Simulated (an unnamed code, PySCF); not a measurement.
Species: 2,2,2-trifluoroethanol, C$_{2}$H$_{3}$F$_{3}$O, net charge 0, singlet state. 
Coordinates optimised at B3LYP-D3(BJ)/def2-TZVP (unnamed code):
```
C
H 1 1.0892
H 1 1.0952 2 108.77
O 1 1.4046 2 107.55 3 -122.70
H 4 0.9643 1 109.09 2 177.40
C 1 1.5199 2 107.94 3 116.06
F 6 1.3404 1 112.73 2 56.68
F 6 1.3472 7 107.86 1 122.29
F 6 1.3541 7 107.25 8 115.54
```
Charge 0, spin multiplicity 1.


Quantity: enthalpy of formation at 298 K (from the atomisation energy, B3LYP-D3(BJ)/def2-TZVP harmonic zero-point and thermal terms from PySCF, and the atoms' enthalpies of formation in the G2/97 table; no spin-orbit terms, and no core term in the frozen-core levels), in kcal/mol. Valence correlation only, unless marked. UHF or UKS for open shells. No spin-orbit coupling. No relativistic terms. The coupled-cluster limit lacks core correlation, which all-electron functionals hold. CBS marks a two-point X^-3 extrapolation of the correlation energy; Hartree-Fock from the larger set. [CCSD(T)-MP2]/basis is that difference in the basis named.

Measured: -212.3 kcal/mol (CRC Handbook, as tabulated in the package chemicals); it holds spin-orbit and relativistic effects, and any other conformers, which these rows lack, and core correlation, which the frozen-core levels lack. This is an older compilation, not checked against later work.

```tsv
level	program	enthalpy of formation at 298 K (kcal/mol)	error against measurement
B97M-V/def2-TZVPD	unnamed code	-208.8	3.5
B3LYP-D3(BJ)/def2-TZVPD	unnamed code + dftd3	-205.7	6.6
PBE0-D4/def2-TZVPD	unnamed code + dftd4	-214.5	-2.2
HSE06/def2-TZVPD	unnamed code	-213.2	-0.9
CAM-B3LYP/def2-TZVPD	unnamed code	-214.0	-1.7
SCS-MP2/cc-pVDZ	unnamed code	-149.3	63.0
CCSD/6-31G	unnamed code	-33.8	178.5
CCSD/cc-pVDZ	unnamed code	-127.0	85.3
CCSD(T)/aug-cc-pVDZ	unnamed code	-155.3	57.0
RI-MP2/CBS(cc-pVTZ,cc-pVQZ)+[CCSD(T)-MP2]/cc-pVTZ	unnamed code	-213.9	-1.6
```
